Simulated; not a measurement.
Task: Name a neutral molecule of C, N, S and H with HOMO–LUMO gap (B3LYP/def2-TZVPP) between 4.50 and 4.80 eV and LUMO energy (ωB97M-V/def2-TZVPP) between 1.15 and 1.45 eV (PBE0-D4/def2-TZVP geometry).

Result: `CCNC=S` (4.79 eV, 1.31 eV); `CC(N)=S` (4.76 eV, 1.32 eV); `CNC(C)=S` (4.78 eV, 1.44 eV). Other molecules can fit too; these were computed, each in one conformer that needn't be the lowest.

B3LYP here is the variant with VWN-RPA as its local correlation; programs differ in this.

Wall time of a run on species here: PBE0-D4/def2-TZVP vibrational analysis, 1.7 min. It ran on 2 threads of Arm Neoverse V2. Shared host; development build.
